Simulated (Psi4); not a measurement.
# SiH3O2 (SMILES O[SiH]O), step by step

Wanted: a geometry optimisation (doublet SiH3O2, UB97-3c/def2-mTZVP), then the energy (singlet [SiH3O2]+, B97-3c/def2-mTZVP), then a geometry optimisation (singlet [SiH3O2]+, B97-3c/def2-mTZVP), then the energy (doublet SiH3O2, UB97-3c/def2-mTZVP) of H3O2Si. 

The results are computed with Psi4 1.11.

### 1 The system as given

SiH3O2: 6 atoms, total charge 0, spin state doublet. As SMILES, `O[SiH]O`. All atoms were displaced at random from a relaxed shape. The run starts from this shape.

Bond lengths: O1–Si2 1.700 Å, Si2–O3 1.549 Å, O1–H4 0.986 Å, Si2–H5 1.570 Å, O3–H6 0.990 Å. Angles: O1–Si2–O3 113.2°, O1–Si2–H5 103.5°, O3–Si2–H5 101.6°, Si2–O1–H4 119.8°, Si2–O3–H6 108.3°.

### 2 A geometry optimisation at UB97-3c/def2-mTZVP (density fitting) (run 1)

File job.inp:

```
memory 1.6 GB

molecule system {
  0 2
  O
  Si 1 1.700287
  O 2 1.54942 1 113.22201
  H 1 0.985564 2 119.76731 3 -161.37581
  H 2 1.569708 3 101.64132 1 110.3467
  H 3 0.989768 2 108.34999 5 167.66938
  symmetry c1
}

set reference uks

result, w = optimize('b97-3c', return_wfn=True)
```

Run with:

```console
psi4 job.inp job.out -n 1
```

job.out:

```text
[...]
  Running in c1 symmetry.
[...]
  Nuclear repulsion =  112.117458344224147
[...]
  Multiplicity = 2
[...]
  Nalpha       = 17
  Nbeta        = 16
[...]
    Number of basis functions: 79
[...]
   @DF-UKS iter   1:  -441.19776828060526    8.27956e-03   1.41664e-02 DIIS/ADIIS
[...]
   @DF-UKS iter   8:  -441.65659215908767   -9.66338e-13   3.76966e-09 DIIS
[...]
   @S^2 Observed:                7.528884591E-01
[...]
  @DF-UKS Final Energy:  -441.65659215908767
   => Energetics <=
    Nuclear Repulsion Energy =            110.5331448914124053
    One-Electron Energy =                -830.5061533362174941
    Two-Electron Energy =                 317.4271773177611635
    DFT Exchange-Correlation Energy =     -39.0897866805959922
    Empirical Dispersion Energy =          -0.0209743514477001
    VV10 Nonlocal Energy =                  0.0000000000000000
    Total Energy =                       -441.6565921590876656
[...]
 Multipole Moments:
 ------------------------------------------------------------------------------------
     Multipole            Electronic (a.u.)      Nuclear  (a.u.)        Total (a.u.)
 ------------------------------------------------------------------------------------
 L = 1.  Multiply by 2.5417464519 to convert [e a0] to [Debye]
 Dipole X            :          0.8209162           -0.1959223            0.6249940
 Dipole Y            :         -0.0751512            0.3812707            0.3061196
 Dipole Z            :          0.0756983           -0.4146896           -0.3389914
 Magnitude           :                                                    0.7741071
[...]
  -Total Gradient:
     Atom            X                  Y                   Z
    ------   -----------------  -----------------  -----------------
       1        0.000013926260     0.000070513338     0.000050817878
       2       -0.000002804327     0.000093447131     0.000070582486
       3        0.000011770263     0.000094434505     0.000043368338
       4        0.000012536272     0.000074985537     0.000034015984
       5       -0.000019322429     0.000081092737     0.000029981681
       6        0.000040499842     0.000112102007     0.000093679523
[...]
```

Standard output:

```text
Optimizer: Optimization complete!
```

It took 2.9 min on 1 thread of Intel Xeon at 2.50GHz (Skylake/Cascade Lake), shared host; peak memory 0.54 GiB.

Step by step:

```csv
step,energy from the first frame kept (eV),largest force (eV/Å)
0,0.0000,5.6649
1,-0.3760,1.5645
2,-0.4080,0.2844
3,-0.4104,0.1362
4,-0.4109,0.0591
5,-0.4110,0.0215
6,-0.4110,0.0092
7,-0.4111,0.0102
8,-0.4111,0.0090
9,-0.4112,0.0078
```

After the run. Bond lengths: O1–Si2 1.671 Å, Si2–O3 1.659 Å, O1–H4 0.961 Å, Si2–H5 1.497 Å, O3–H6 0.962 Å. Angles: O1–Si2–O3 108.0°, O1–Si2–H5 111.2°, O3–Si2–H5 102.8°, Si2–O1–H4 116.1°, Si2–O3–H6 116.3°.

### 3 The singlet cation: a single-point energy at B97-3c/def2-mTZVP (density fitting) (run 2)

File input.dat:

```
memory 1600 MB

molecule {
  1 1
  O
  Si 1 1.671229
  O 2 1.658834 1 108.03244
  H 1 0.961027 2 116.12493 3 -153.8281
  H 2 1.497094 3 102.81766 1 117.66066
  H 3 0.961665 2 116.26687 5 171.10626
  symmetry c1
}

set {
  reference rks
}

energy_value = energy('b97-3c')
```

Run with:

```console
psi4 -i input.dat -o output.dat -n 1
```

output.dat:

```text
[...]
  Running in c1 symmetry.
[...]
  Nuclear repulsion =  110.533153922909676
[...]
  Multiplicity = 1
[...]
  Nalpha       = 16
  Nbeta        = 16
[...]
    Number of basis functions: 79
[...]
   @DF-RKS iter   1:  -440.94442549030856    2.13855e-01   1.34927e-02 DIIS/ADIIS
[...]
   @DF-RKS iter  10:  -441.36116222921629   -7.66472e-08   8.68077e-07 DIIS
[...]
    Orbital Energies [Eh]
    ---------------------
    Doubly Occupied:
       1A    -65.747783     2A    -19.025162     3A    -19.020366
       4A     -5.434399     5A     -3.853429     6A     -3.846751
       7A     -3.844913     8A     -1.192407     9A     -1.174023
      10A     -0.778988    11A     -0.720050    12A     -0.638521
      13A     -0.602252    14A     -0.574890    15A     -0.545467
      16A     -0.535523
[...]
  @DF-RKS Final Energy:  -441.36116222921629
   => Energetics <=
    Nuclear Repulsion Energy =            110.5331539229096762
    One-Electron Energy =                -821.5418614217487630
    Two-Electron Energy =                 308.4205172219478754
    DFT Exchange-Correlation Energy =     -38.7519976020752992
    Empirical Dispersion Energy =          -0.0209743502498692
    VV10 Nonlocal Energy =                  0.0000000000000000
    Total Energy =                       -441.3611622292162906
[...]
 Multipole Moments:
 ------------------------------------------------------------------------------------
     Multipole            Electronic (a.u.)      Nuclear  (a.u.)        Total (a.u.)
 ------------------------------------------------------------------------------------
 L = 1.  Multiply by 2.5417464519 to convert [e a0] to [Debye]
 Dipole X            :          1.0077986           -0.1959210            0.8118776
 Dipole Y            :          0.6883059            0.3812710            1.0695769
 Dipole Z            :          0.5587214           -0.4146903            0.1440311
 Magnitude           :                                                    1.3505129
[...]
```

It took 18 s on 1 thread of Intel Xeon at 2.50GHz (Skylake/Cascade Lake), shared host; peak memory 0.49 GiB.

### 4 The singlet cation: a geometry optimisation at B97-3c/def2-mTZVP (density fitting) (run 3)

File job.in:

```
memory 1600 mb

molecule {
  1 1
  O     -1.190194    -0.387979    -0.269340
  Si     0.426361     0.015035    -0.401010
  O      1.007537     0.311528     1.124132
  H     -1.546618    -0.941775    -0.969229
  H      0.601459     1.334891    -1.085561
  H      0.864530    -0.380771     1.776106
  symmetry c1
}


energy_value, wavefunction = optimize('b97-3c', return_wfn=True)
```

Run with:

```console
psi4 -n 1 job.in job.out
```

job.out:

```text
[...]
  Running in c1 symmetry.
[...]
  Nuclear repulsion =  110.533137115927659
[...]
  Multiplicity = 1
[...]
  Nalpha       = 16
  Nbeta        = 16
[...]
    Number of basis functions: 79
[...]
   @DF-RKS iter   1:  -440.94442537791508    2.13855e-01   1.34927e-02 ADIIS/DIIS
[...]
   @DF-RKS iter   7:  -441.40756080858739   -1.36424e-12   1.91712e-09 DIIS
[...]
    Orbital Energies [Eh]
    ---------------------
    Doubly Occupied:
       1A    -65.727564     2A    -19.022701     3A    -19.020582
       4A     -5.419895     5A     -3.839236     6A     -3.831933
       7A     -3.830055     8A     -1.204756     9A     -1.186214
      10A     -0.799829    11A     -0.752191    12A     -0.648214
      13A     -0.587172    14A     -0.579456    15A     -0.567776
      16A     -0.552105
[...]
  @DF-RKS Final Energy:  -441.40756080858739
   => Energetics <=
    Nuclear Repulsion Energy =            114.1032500599645658
    One-Electron Energy =                -828.6435225839969689
    Two-Electron Energy =                 312.0001667028097359
    DFT Exchange-Correlation Energy =     -38.8444941113977507
    Empirical Dispersion Energy =          -0.0229608759669937
    VV10 Nonlocal Energy =                  0.0000000000000000
    Total Energy =                       -441.4075608085873910
[...]
 Multipole Moments:
 ------------------------------------------------------------------------------------
     Multipole            Electronic (a.u.)      Nuclear  (a.u.)        Total (a.u.)
 ------------------------------------------------------------------------------------
 L = 1.  Multiply by 2.5417464519 to convert [e a0] to [Debye]
 Dipole X            :          0.0191110           -0.3384971           -0.3193860
 Dipole Y            :         -0.0446870            0.1155207            0.0708337
 Dipole Z            :          0.1047600           -0.6840192           -0.5792592
 Magnitude           :                                                    0.6652564
[...]
  -Total Gradient:
     Atom            X                  Y                   Z
    ------   -----------------  -----------------  -----------------
       1       -0.000033613945    -0.000036671900     0.000010047913
       2       -0.000078793166    -0.000035078002    -0.000050705354
       3       -0.000029456649    -0.000018500234     0.000033700624
       4       -0.000055473005    -0.000042260913     0.000001468343
       5       -0.000050538363    -0.000044999500    -0.000010562604
       6       -0.000070479154    -0.000068772722    -0.000015111063
[...]
```

The script printed:

```text
Optimizer: Optimization complete!
```

Run time: 2.1 min. Hardware: 1 thread of Intel Xeon at 2.50GHz (Skylake/Cascade Lake), shared host; peak memory 0.54 GiB.

The path in brief:

| step | energy from the first frame kept (eV) | largest force (eV/Å) |
| --- | --- | --- |
| 0 | 0.0000 | 4.7594 |
| 1 | -0.7539 | 2.7352 |
| 2 | -1.1052 | 0.7847 |
| 3 | -1.1841 | 0.3513 |
| 4 | -1.2275 | 0.3037 |
| 5 | -1.2540 | 0.2409 |
| 6 | -1.2596 | 0.1459 |
| 7 | -1.2620 | 0.0589 |
| 8 | -1.2625 | 0.0185 |
| 9 | -1.2625 | 0.0079 |
| 10 | -1.2626 | 0.0051 |

After the run. Bond lengths: O1–Si2 1.580 Å, Si2–O3 1.575 Å, O1–H4 0.967 Å, Si2–H5 1.457 Å, O3–H6 0.968 Å. Angles: O1–Si2–O3 119.7°, O1–Si2–H5 124.9°, O3–Si2–H5 115.4°, Si2–O1–H4 126.6°, Si2–O3–H6 126.7°.

### 5 The energy at UB97-3c/def2-mTZVP (density fitting) (run 4)

File job.py:

```python
import psi4

psi4.set_memory(1600000000)
psi4.set_num_threads(1)
psi4.set_output_file('output.dat', False)

molecule = psi4.geometry("""
0 2
O     -1.89334873    -1.33993110    -0.75393647
Si     0.46730092     0.47267342    -0.50488002
O      2.12305628     0.41011403     1.96776614
H     -3.03140227    -1.45559934    -2.17901296
H      1.28533880     2.26654129    -2.42699794
H      1.86395593    -0.65617716     3.43040850
units au
symmetry c1
""")

options = {'reference': 'uks'}
psi4.set_options(options)

result, w = psi4.energy('B97-3C', return_wfn=True)
print(f'total energy {result:.8f} hartree = {result * 27.211386:.5f} eV')
```

Run with:

```console
python job.py
```

output.dat:

```text
[...]
  Running in c1 symmetry.
[...]
  Nuclear repulsion =  114.103253193658574
[...]
  Multiplicity = 2
[...]
  Nalpha       = 17
  Nbeta        = 16
[...]
    Number of basis functions: 79
[...]
   @DF-UKS iter   1:  -441.15727805545203    1.22260e-01   1.42564e-02 ADIIS/DIIS
[...]
   @DF-UKS iter  10:  -441.59952043742243   -1.06734e-08   6.09273e-07 DIIS
[...]
   @S^2 Observed:                7.566558702E-01
[...]
    Orbital Energies [Eh]
    ---------------------
    Alpha Occupied:
       1A    -65.413666     2A    -18.761211     3A    -18.760339
       4A     -5.110596     5A     -3.525796     6A     -3.524933
       7A     -3.523892     8A     -0.954052     9A     -0.936989
      10A     -0.550705    11A     -0.505547    12A     -0.391967
      13A     -0.340633    14A     -0.336581    15A     -0.319419
      16A     -0.305075    17A     -0.075656
    Alpha Virtual:
      18A     -0.048026    19A      0.004812    20A      0.033690
      21A      0.072882    22A      0.124817    23A      0.135603
      24A      0.157120    25A      0.201103    26A      0.227854
[...]
  @DF-UKS Final Energy:  -441.59952043742243
   => Energetics <=
    Nuclear Repulsion Energy =            114.1032531936585741
    One-Electron Energy =                -837.4568939279951110
    Two-Electron Energy =                 320.9136019447813055
    DFT Exchange-Correlation Energy =     -39.1365207651274432
    Empirical Dispersion Energy =          -0.0229608827397487
    VV10 Nonlocal Energy =                  0.0000000000000000
    Total Energy =                       -441.5995204374224272
[...]
 Multipole Moments:
 ------------------------------------------------------------------------------------
     Multipole            Electronic (a.u.)      Nuclear  (a.u.)        Total (a.u.)
 ------------------------------------------------------------------------------------
 L = 1.  Multiply by 2.5417464519 to convert [e a0] to [Debye]
 Dipole X            :         -0.1388380           -0.3384960           -0.4773340
 Dipole Y            :         -0.5024992            0.1155208           -0.3869785
 Dipole Z            :          0.6665730           -0.6840189           -0.0174458
 Magnitude           :                                                    0.6147393
[...]
```

On the terminal:

```text
total energy -441.59952044 hartree = -12016.53501 eV
```

Run time: 19 s. Hardware: 1 thread of Intel Xeon at 2.50GHz (Skylake/Cascade Lake), shared host; peak memory 0.48 GiB.

### 6 What came out

| quantity | value |
| --- | --- |
| run 1, UB97-3c/def2-mTZVP: total energy at the end | -441.65659 Eh |
| run 1, UB97-3c/def2-mTZVP: dipole moment | 1.97 D |
| run 1, UB97-3c/def2-mTZVP: HOMO energy (highest over α and β) | -4.58 eV |
| run 1, UB97-3c/def2-mTZVP: LUMO energy (lowest over α and β) | -3.29 eV |
| run 1, UB97-3c/def2-mTZVP: ⟨S²⟩ | 0.753 |
| singlet cation, run 2: total energy | -441.36116 Eh |
| singlet cation, run 2: HOMO energy | -14.57 eV |
| singlet cation, run 2: LUMO energy | -11.33 eV |
| singlet cation, run 2: HOMO–LUMO gap | 3.24 eV |
| singlet cation, run 3: total energy at the end | -441.40756 Eh |
| singlet cation, run 3: HOMO energy | -15.02 eV |
| singlet cation, run 3: LUMO energy | -8.32 eV |
| singlet cation, run 3: HOMO–LUMO gap | 6.70 eV |
| run 4, UB97-3c/def2-mTZVP: total energy | -441.59952 Eh |
| run 4, UB97-3c/def2-mTZVP: dipole moment | 1.56 D |
| run 4, UB97-3c/def2-mTZVP: HOMO energy (highest over α and β) | -2.06 eV |
| run 4, UB97-3c/def2-mTZVP: LUMO energy (lowest over α and β) | -1.31 eV |
| run 4, UB97-3c/def2-mTZVP: ⟨S²⟩ | 0.757 |
| adiabatic ionisation energy (to the singlet cation, no zero-point term) | 6.776 eV |

**Reading.** The adiabatic ionisation energy (to the singlet cation, no zero-point term) is 6.78 eV (156 kcal/mol). The optimisation (run 1, UB97-3c/def2-mTZVP) took 10 steps and changed the energy by -0.411 eV. The optimisation (singlet cation, run 3) took 11 steps and changed the energy by -1.263 eV.
